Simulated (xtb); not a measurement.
C$_{4}$H$_{4}$N, charge -1, quintet, at a GFN2-xTB geometry of the parent state (a higher spin typed on purpose: for a closed-shell molecule this is an excited state); GFN0-xTB (xtb).

The xtb input:
```
$ xtb mol.xyz --gfn 0 --chrg -1 --uhf 4 --json

# file mol.xyz
9

H     -0.00206189     0.03049081     2.12624397
N     -0.00126690     0.06226066     1.11454632
C     -0.00536836     1.24878006     0.38025704
C      0.00402321    -1.07819475     0.34249460
C     -0.00216324     0.74976132    -0.93377641
C      0.00353821    -0.66177312    -0.96168226
H      0.00762357    -2.07251365     0.77880786
H     -0.00381748     1.36563644    -1.83533637
H      0.00694517    -1.31087927    -1.83529748
```

Problem. Write the output that xtb gives for this input, abridged.

Solution. 
```
   ID    Z sym.   atoms
    1    1 H      1, 7-9
    2    7 N      2
    3    6 C      3-6

           -------------------------------------------------
          |                Calculation Setup                |
           -------------------------------------------------

           -------------------------------------------------
          |                 G F N 0 - x T B                 |
           -------------------------------------------------

          ...................................................
          :                      SETUP                      :
          :.................................................:
          :  # basis functions                  28          :
          :  # atomic orbitals                  28          :
          :  # shells                           18          :
          :  # electrons                        26          :
          :  electronic temp.          300.0000000     K    :
          :  accuracy                    1.0000000          :
          :  -> integral cutoff          0.2500000E+02      :
          :  -> integral neglect         0.1000000E-07      :
          ...................................................

         :::::::::::::::::::::::::::::::::::::::::::::::::::::
         ::                     SUMMARY                     ::
         :::::::::::::::::::::::::::::::::::::::::::::::::::::
         :: total energy             -14.602248178876 Eh    ::
         :: gradient norm              0.275745897433 Eh/a0 ::
         :: HOMO-LUMO gap              1.798348446390 eV    ::
         ::.................................................::
         :: H0 energy                -13.625964534550 Eh    ::
         :: repulsion energy           0.205876647268 Eh    ::
         :: electrostat energy        -1.154348992579 Eh    ::
         :: -> Gsolv                   0.000000000000 Eh    ::
         ::    -> Gsasa                0.000000000000 Eh    ::
         ::    -> Gshift               0.000000000000 Eh    ::
         :: dispersion energy         -0.002761866370 Eh    ::
         :: short-range corr.         -0.025049432645 Eh    ::
         :: add. restraining           0.000000000000 Eh    ::
         :: total charge              -1.000000000000 e     ::
         :::::::::::::::::::::::::::::::::::::::::::::::::::::

           -------------------------------------------------
          |                Property Printout                |
[...]
        28                          0.6289718              17.1152
      -------------------------------------------------------------
                  HL-Gap            0.0660881 Eh            1.7983 eV
             Fermi-level            0.0000000 Eh            0.0000 eV

     #   Z          covCN         q      C6AA      α(0)
     1   1 H        0.860     0.187     1.173     1.697
     2   7 N        2.867    -0.760    39.817     9.448
     3   6 C        1.967    -0.119    34.962     9.538
     4   6 C        2.965     0.144    26.203     8.370
     5   6 C        3.105    -0.024    29.985     8.946
     6   6 C        2.999    -0.218    35.592     9.756
     7   1 H        0.925    -0.091     5.248     3.583
     8   1 H        0.924    -0.076     4.804     3.428
     9   1 H        0.925    -0.043     3.925     3.098

 Mol. C6AA /au·bohr⁶  :       1318.116041
 Mol. C8AA /au·bohr⁸  :      31197.100138
 Mol. α(0) /au        :         57.863363

Wiberg/Mayer (AO) data.
largest (>0.10) Wiberg bond orders for each atom

 ---------------------------------------------------------------------------
     #   Z sym  total        # sym  WBO       # sym  WBO       # sym  WBO
 ---------------------------------------------------------------------------
     1   1 H    0.971 --     2 N    0.943
     2   7 N    3.214 --     3 C    1.108     4 C    1.065     1 H    0.943
     3   6 C    2.367 --     2 N    1.108     5 C    1.037     4 C    0.107
     4   6 C    3.270 --     2 N    1.065     6 C    1.060     7 H    0.971
                             3 C    0.107
     5   6 C    3.459 --     6 C    1.333     3 C    1.037     8 H    0.972
     6   6 C    3.479 --     5 C    1.333     4 C    1.060     9 H    0.969
     7   1 H    0.986 --     4 C    0.971
     8   1 H    0.990 --     5 C    0.972
     9   1 H    0.985 --     6 C    0.969
 ---------------------------------------------------------------------------

Topologies differ in total number of bonds
Writing topology from bond orders to xtbtopo.mol

 dipole moment from electron density (au)
     X       Y       Z
  -0.0001  -0.3306   1.5541  total (Debye):    4.038

           -------------------------------------------------
          | TOTAL ENERGY              -14.602248178876 Eh   |
          | GRADIENT NORM               0.275745897433 Eh/α |
          | HOMO-LUMO GAP               1.798348446390 eV   |
           -------------------------------------------------

normal termination of xtb
```
